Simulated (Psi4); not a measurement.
# Si2H6O (disiloxane), step by step, part 2 of 3

Psi4 1.11. The steps go on from the part before.

### Step 3. The doublet cation: the energy at UPBE/def2-SVPD (density fitting) (run 2)

File job.dat:

```
memory 1600 MB

molecule {
  1 2
  Si
  O 1 1.684487
  Si 2 1.684488 1 138.97159
  H 1 1.50388 2 110.15475 3 -61.98116
  H 1 1.498611 4 110.05344 2 118.06069
  H 1 1.503998 5 110.0788 4 -120.3099
  H 3 1.498611 2 107.25836 1 -178.24097
  H 3 1.503879 7 110.05345 2 119.83377
  H 3 1.503997 7 110.0788 8 120.31003
  symmetry c1
}

set basis def2-SVPD
set reference uks

energy('pbe')
```

The run is started by

```console
psi4 job.dat job.out -n 1
```

job.out:

```text
Psi4 1.11 release

   => Loading Basis Set <=

    Name: DEF2-SVPD
    Role: ORBITAL
    Keyword: BASIS

         ---------------------------------------------------------
                                   SCF
                              UKS Reference
                        1 Threads,   1525 MiB Core
         ---------------------------------------------------------

  ==> Geometry <==

    Molecular point group: c1
    Full point group: C1

    Geometry (in Angstrom), charge = 1, multiplicity = 2:

       Center              X                  Y                   Z               Mass
    ------------   -----------------  -----------------  -----------------  -----------------
         SI           0.000012842524     0.451414505329    -1.515582821838    27.976926534650
         O            0.000012842524     0.451414505329     0.168904178162    15.994914619570
         SI           0.000012842524    -0.654339291648     1.439655279918    27.976926534650
         H            1.246331911080    -0.211790865621    -2.033755061250     1.007825032230
         H           -0.043703933465     1.881885052097    -1.960192524440     1.007825032230
         H           -1.203086999006    -0.287406023209    -2.033950434564     1.007825032230
         H           -0.043917446892     0.132923940260     2.714065599509     1.007825032230
         H            1.246433519596    -1.494650176082     1.395325155725     1.007825032230
         H           -1.202973880889    -1.552105312982     1.345601623760     1.007825032230

  Running in c1 symmetry.

  Rotational constants: A =      1.02958  B =      0.09847  C =      0.09608 [cm^-1]
  Rotational constants: A =  30865.97626  B =   2952.14575  C =   2880.32425 [MHz]
  Nuclear repulsion =  156.455411514800858

  Charge       = 1
  Multiplicity = 2
  Electrons    = 41
  Nalpha       = 21
  Nbeta        = 20

  ==> Algorithm <==

  SCF Algorithm Type is DF.
  DIIS enabled.
  MOM disabled.
  Fractional occupation disabled.
  Guess Type is SAD.
  Energy threshold   = 1.00e-06
  Density threshold  = 1.00e-06
  Integral threshold = 1.00e-12

  ==> Primary Basis <==

  Basis Set: DEF2-SVPD
    Blend: DEF2-SVPD
    Number of shells: 53
    Number of basis functions: 119
    Number of Cartesian functions: 125
    Spherical Harmonics?: true
    Max angular momentum: 2

  ==> DFT Potential <==

   => LibXC <=

    Version 7.1.2

   => Composite Functional: PBE <=

    PBE GGA Exchange-Correlation Functional

    Deriv               =              1
    GGA                 =           TRUE
    Meta                =          FALSE

    Exchange Hybrid     =          FALSE
    MP2 Hybrid          =          FALSE

   => Exchange Functionals <=

    1.0000     XC_GGA_X_PBE

   => Correlation Functionals <=

    1.0000     XC_GGA_C_PBE

   => LibXC Density Thresholds  <==

    XC_GGA_C_PBE:  1.00E-12
    XC_GGA_X_PBE:  1.00E-15

   => Molecular Quadrature <=

    Radial Scheme          =       TREUTLER
    Pruning Scheme         =           NONE
    Nuclear Scheme         =       TREUTLER

    Blocking Scheme        =         OCTREE
    BS radius alpha        =              1
    Pruning alpha          =              1
    Radial Points          =             75
    Spherical Points       =            302
    Total Points           =         195700
    Total Blocks           =           1533
    Max Points             =            256
    Max Functions          =            118
    Weights Tolerance      =       1.00E-15

   => Loading Basis Set <=

    Name: (DEF2-SVPD AUX)
    Role: JKFIT
    Keyword: DF_BASIS_SCF

  ==> Integral Setup <==

  DFHelper Memory: AOs need 0.050 GiB; user supplied 0.538 GiB.
  SCF_SUBTYPE=INCORE selected. In-core MEM_DF algorithm will be used.
  Using in-core AOs.

  ==> MemDFJK: Density-Fitted J/K Matrices <==

    J tasked:                   Yes
    K tasked:                    No
    wK tasked:                   No
    Memory [MiB]:               550
    Algorithm:                 Core
    Schwarz Cutoff:           1E-12
    Mask sparsity (%):       1.4547
    Fitting Condition:        1E-10

   => Auxiliary Basis Set <=

  Basis Set: (DEF2-SVPD AUX)
    Blend: DEF2-UNIVERSAL-JKFIT
    Number of shells: 137
    Number of basis functions: 441
    Number of Cartesian functions: 523
    Spherical Harmonics?: true
    Max angular momentum: 4

  Cached 100.0% of DFT collocation blocks in 0.580 [GiB].

  Minimum eigenvalue in the overlap matrix is 2.7970773143E-04.
  Reciprocal condition number of the overlap matrix is 3.5838802035E-05.
    Using symmetric orthogonalization.

  ==> Pre-Iterations <==

  SCF Guess: Superposition of Atomic Densities via on-the-fly atomic UHF (no occupation information).

   -------------------------
    Irrep   Nso     Nmo
   -------------------------
     A        119     119
   -------------------------
    Total     119     119
   -------------------------

  ==> Iterations <==

                           Total Energy        Delta E     RMS |[F,P]|

   @DF-UKS iter SAD:  -656.73261139422630   -6.56733e+02   0.00000e+00
   @DF-UKS iter   1:  -656.67277802935200    5.98334e-02   5.69691e-03 DIIS/ADIIS
   @DF-UKS iter   2:  -655.11333520179176    1.55944e+00   1.55247e-02 DIIS/ADIIS
   @DF-UKS iter   3:  -656.83246845385690   -1.71913e+00   1.30193e-03 DIIS/ADIIS
   @DF-UKS iter   4:  -656.83493531172735   -2.46686e-03   1.63404e-03 DIIS/ADIIS
   @DF-UKS iter   5:  -656.85744605437435   -2.25107e-02   8.18163e-04 DIIS/ADIIS
   @DF-UKS iter   6:  -656.86006531387488   -2.61926e-03   4.03187e-04 DIIS/ADIIS
   @DF-UKS iter   7:  -656.85770302696562    2.36229e-03   5.12564e-04 DIIS/ADIIS
   @DF-UKS iter   8:  -656.86260756327988   -4.90454e-03   1.65885e-04 DIIS/ADIIS
   @DF-UKS iter   9:  -656.85059777706601    1.20098e-02   7.94654e-04 DIIS/ADIIS
[... 81 lines of further cycles ...]
   @DF-UKS iter  91:  -656.84402394064773   -5.42033e-05   1.04983e-03 DIIS/ADIIS
   @DF-UKS iter  92:  -656.86291060699500   -1.88867e-02   2.20670e-05 DIIS
   @DF-UKS iter  93:  -656.84379254626822    1.91181e-02   1.05860e-03 DIIS/ADIIS
   @DF-UKS iter  94:  -656.84375149655364    4.10497e-05   1.05986e-03 DIIS/ADIIS
   @DF-UKS iter  95:  -656.84366910077574    8.23958e-05   1.06344e-03 DIIS/ADIIS
   @DF-UKS iter  96:  -656.84351470982040    1.54391e-04   1.06895e-03 DIIS/ADIIS
   @DF-UKS iter  97:  -656.84382746290669   -3.12753e-04   1.05864e-03 DIIS/ADIIS
   @DF-UKS iter  98:  -656.84439551292894   -5.68050e-04   1.03737e-03 DIIS/ADIIS
   @DF-UKS iter  99:  -656.85804592934585   -1.36504e-02   4.82701e-04 DIIS/ADIIS
   @DF-UKS iter 100:  -656.85359403792540    4.45189e-03   6.76830e-04 DIIS/ADIIS

PsiException: Could not converge SCF iterations in 100 iterations.

  Failed to converge.

psi4.driver.p4util.exceptions.SCFConvergenceError: Could not converge SCF iterations in 100 iterations.

Printing out the relevant lines from the Psithon --> Python processed input file:
      symmetry c1
    """)
    core.IO.set_default_namespace("")
    core.set_global_option("BASIS", "def2-SVPD")
    core.set_global_option("REFERENCE", "uks")
--> energy('pbe')

!-------------------------------------------------------!
!                                                       !
!  Could not converge SCF iterations in 100 iterations. !
!                                                       !
!-------------------------------------------------------!

    Psi4 run time: 0:01:55.75
```

It took 2 min on 1 thread of AMD EPYC 7R43 (Zen 3), shared host; peak memory 0.85 GiB.

The run stopped without converging.

### Step 4. The doublet cation: the energy at UPBE/def2-SVPD (density fitting) (run 3)

Changes to job.dat since step 3:

```diff
@@ -18,2 +18,6 @@
 set reference uks
+set level_shift 0.3
+set level_shift_cutoff 1e-09
+set d_convergence 1e-06
+set maxiter 150
```

The run is started by

```console
psi4 job.dat job.out -n 1
```

job.out, shortened:

```text
[...]
  Running in c1 symmetry.
[...]
  Nuclear repulsion =  156.455411514800858
[...]
  Multiplicity = 2
[...]
  Nalpha       = 21
  Nbeta        = 20
[...]
    Number of basis functions: 119
[...]
   @DF-UKS iter   1:  -656.67277802935200    5.98334e-02   5.69691e-03 ADIIS/DIIS/SHIFT
[...]
   @DF-UKS iter  55:  -656.86291687589232   -1.06928e-07   9.38735e-07 DIIS/SHIFT
[...]
   @S^2 Observed:                7.536855349E-01
[...]
  @DF-UKS Final Energy:  -656.86291687589232
   => Energetics <=
    Nuclear Repulsion Energy =            156.4554115148008577
    One-Electron Energy =               -1210.8575589902825413
    Two-Electron Energy =                 449.4194394272711293
    DFT Exchange-Correlation Energy =     -51.8802088276815780
    Empirical Dispersion Energy =           0.0000000000000000
    VV10 Nonlocal Energy =                  0.0000000000000000
    Total Energy =                       -656.8629168758923242
[...]
```

Run time: 80 s. Hardware: 1 thread of AMD EPYC 7R43 (Zen 3), shared host; peak memory 0.85 GiB.

### Step 5. The doublet cation: a structure relaxation at UPBE/def2-SVPD (density fitting) (run 4)

File h6osi2.xyz:

```xyz
9
H6OSi2
Si    -0.640804     1.078287    -0.971450
O      0.530252     0.086802    -0.276408
Si     0.658024    -1.062772     0.948196
H     -1.732062     0.242257    -1.581257
H      0.037408     1.891108    -2.032197
H     -1.237904     1.983987     0.070274
H      2.091789    -1.495222     1.004223
H     -0.224873    -2.242103     0.645997
H      0.247261    -0.464633     2.265584
```

File job.py:

```python
import psi4

psi4.set_memory('1600 MB')
psi4.set_num_threads(1)
psi4.set_output_file('psi4.out', False)

with open('h6osi2.xyz') as f:
    atoms = ''.join(f.readlines()[2:])
mol = psi4.geometry('1 2\n' + atoms + 'symmetry c1')

psi4.set_options({
    'reference': 'uks',
    'geom_maxiter': 50,
})

e, wfn = psi4.optimize('pbe/def2-SVPD', return_wfn=True)
print('E =', round(e, 9))
mol.save_xyz_file('final.xyz', False)
```

The run is started by

```console
python job.py
```

psi4.out:

```text
Psi4 1.11 release

gradient() will perform analytic gradient computation.

   => Loading Basis Set <=

    Name: DEF2-SVPD
    Role: ORBITAL
    Keyword: BASIS

         ---------------------------------------------------------
                                   SCF
                              UKS Reference
                        1 Threads,   1525 MiB Core
         ---------------------------------------------------------

  ==> Geometry <==

    Molecular point group: c1
    Full point group: C1

    Geometry (in Angstrom), charge = 1, multiplicity = 2:

       Center              X                  Y                   Z               Mass
    ------------   -----------------  -----------------  -----------------  -----------------
         SI          -0.745147078121     1.056014180460    -0.911239540471    27.976926534650
         O            0.425908921879     0.064529180460    -0.216197540471    15.994914619570
         SI           0.553680921879    -1.085044819540     1.008406459529    27.976926534650
         H           -1.836405078121     0.219984180460    -1.521046540471     1.007825032230
         H           -0.066935078121     1.868835180460    -1.971986540471     1.007825032230
         H           -1.342247078121     1.961714180460     0.130484459529     1.007825032230
         H            1.987445921879    -1.517494819540     1.064433459529     1.007825032230
         H           -0.329216078121    -2.264375819540     0.706207459529     1.007825032230
         H            0.142917921879    -0.486905819540     2.325794459529     1.007825032230

  Running in c1 symmetry.

  Rotational constants: A =      1.02958  B =      0.09847  C =      0.09608 [cm^-1]
  Rotational constants: A =  30865.97207  B =   2952.14444  C =   2880.32300 [MHz]
  Nuclear repulsion =  156.455384192472962

  Charge       = 1
  Multiplicity = 2
  Electrons    = 41
  Nalpha       = 21
  Nbeta        = 20

  ==> Algorithm <==

  SCF Algorithm Type is DF.
  DIIS enabled.
  MOM disabled.
  Fractional occupation disabled.
  Guess Type is SAD.
  Energy threshold   = 1.00e-08
  Density threshold  = 1.00e-08
  Integral threshold = 1.00e-12

  ==> Primary Basis <==

  Basis Set: DEF2-SVPD
    Blend: DEF2-SVPD
    Number of shells: 53
    Number of basis functions: 119
    Number of Cartesian functions: 125
    Spherical Harmonics?: true
    Max angular momentum: 2

  ==> DFT Potential <==

   => LibXC <=

    Version 7.1.2

   => Composite Functional: PBE <=

    PBE GGA Exchange-Correlation Functional

    Deriv               =              1
    GGA                 =           TRUE
    Meta                =          FALSE

    Exchange Hybrid     =          FALSE
    MP2 Hybrid          =          FALSE

   => Exchange Functionals <=

    1.0000     XC_GGA_X_PBE

   => Correlation Functionals <=

    1.0000     XC_GGA_C_PBE

   => LibXC Density Thresholds  <==

    XC_GGA_C_PBE:  1.00E-12
    XC_GGA_X_PBE:  1.00E-15

   => Molecular Quadrature <=

    Radial Scheme          =       TREUTLER
    Pruning Scheme         =           NONE
    Nuclear Scheme         =       TREUTLER

    Blocking Scheme        =         OCTREE
    BS radius alpha        =              1
    Pruning alpha          =              1
    Radial Points          =             75
    Spherical Points       =            302
    Total Points           =         195699
    Total Blocks           =           1515
    Max Points             =            256
    Max Functions          =            118
    Weights Tolerance      =       1.00E-15

   => Loading Basis Set <=

    Name: (DEF2-SVPD AUX)
    Role: JKFIT
    Keyword: DF_BASIS_SCF

  ==> Integral Setup <==

  DFHelper Memory: AOs need 0.050 GiB; user supplied 0.539 GiB.
  SCF_SUBTYPE=INCORE selected. In-core MEM_DF algorithm will be used.
  Using in-core AOs.

  ==> MemDFJK: Density-Fitted J/K Matrices <==

    J tasked:                   Yes
    K tasked:                    No
    wK tasked:                   No
    Memory [MiB]:               552
    Algorithm:                 Core
    Schwarz Cutoff:           1E-12
    Mask sparsity (%):       1.4123
    Fitting Condition:        1E-10

   => Auxiliary Basis Set <=

  Basis Set: (DEF2-SVPD AUX)
    Blend: DEF2-UNIVERSAL-JKFIT
    Number of shells: 137
    Number of basis functions: 441
    Number of Cartesian functions: 523
    Spherical Harmonics?: true
    Max angular momentum: 4

  Cached 100.0% of DFT collocation blocks in 0.578 [GiB].

  Minimum eigenvalue in the overlap matrix is 2.7970796765E-04.
  Reciprocal condition number of the overlap matrix is 3.5838837044E-05.
    Using symmetric orthogonalization.

  ==> Pre-Iterations <==

  SCF Guess: Superposition of Atomic Densities via on-the-fly atomic UHF (no occupation information).

   -------------------------
    Irrep   Nso     Nmo
   -------------------------
     A        119     119
   -------------------------
    Total     119     119
   -------------------------

  ==> Iterations <==

                           Total Energy        Delta E     RMS |[F,P]|

   @DF-UKS iter SAD:  -656.73261129250295   -6.56733e+02   0.00000e+00
   @DF-UKS iter   1:  -656.67277819649212    5.98331e-02   5.69691e-03 ADIIS/DIIS
   @DF-UKS iter   2:  -655.11333559094226    1.55944e+00   1.55247e-02 ADIIS/DIIS
   @DF-UKS iter   3:  -656.83246845889539   -1.71913e+00   1.30193e-03 ADIIS/DIIS
   @DF-UKS iter   4:  -656.83493537150525   -2.46691e-03   1.63404e-03 ADIIS/DIIS
   @DF-UKS iter   5:  -656.85744609407118   -2.25107e-02   8.18163e-04 ADIIS/DIIS
   @DF-UKS iter   6:  -656.86006543747010   -2.61934e-03   4.03183e-04 ADIIS/DIIS
   @DF-UKS iter   7:  -656.85770306520840    2.36237e-03   5.12564e-04 ADIIS/DIIS
   @DF-UKS iter   8:  -656.86260773712206   -4.90467e-03   1.65867e-04 ADIIS/DIIS
   @DF-UKS iter   9:  -656.85039175115435    1.22160e-02   8.02758e-04 ADIIS/DIIS
[... 81 lines of further cycles ...]
   @DF-UKS iter  91:  -656.86205026660127   -1.13257e-02   2.04470e-04 ADIIS/DIIS
   @DF-UKS iter  92:  -656.85739103425260    4.65923e-03   5.19315e-04 ADIIS/DIIS
   @DF-UKS iter  93:  -656.86197435732265   -4.58332e-03   2.15732e-04 ADIIS/DIIS
   @DF-UKS iter  94:  -656.85912367932133    2.85068e-03   4.26204e-04 ADIIS/DIIS
   @DF-UKS iter  95:  -656.85919906556683   -7.53862e-05   4.22404e-04 ADIIS/DIIS
   @DF-UKS iter  96:  -656.86124815727089   -2.04909e-03   2.80779e-04 ADIIS/DIIS
   @DF-UKS iter  97:  -656.84424440708744    1.70038e-02   1.03813e-03 ADIIS/DIIS
   @DF-UKS iter  98:  -656.85182616825875   -7.58176e-03   7.58628e-04 ADIIS/DIIS
   @DF-UKS iter  99:  -656.85080096215563    1.02521e-03   7.98397e-04 ADIIS/DIIS
   @DF-UKS iter 100:  -656.85210690970587   -1.30595e-03   7.45422e-04 ADIIS/DIIS

PsiException: Could not converge SCF iterations in 100 iterations.

  Failed to converge.
```

The script printed:

```text
psi4.driver.p4util.exceptions.SCFConvergenceError: Could not converge SCF iterations in 100 iterations.
```

Wall time 2 min (1 thread of AMD EPYC 7R43 (Zen 3), shared host); peak memory 0.86 GiB.

The iterations ended before the threshold was met.

[end of part 2 of 3]
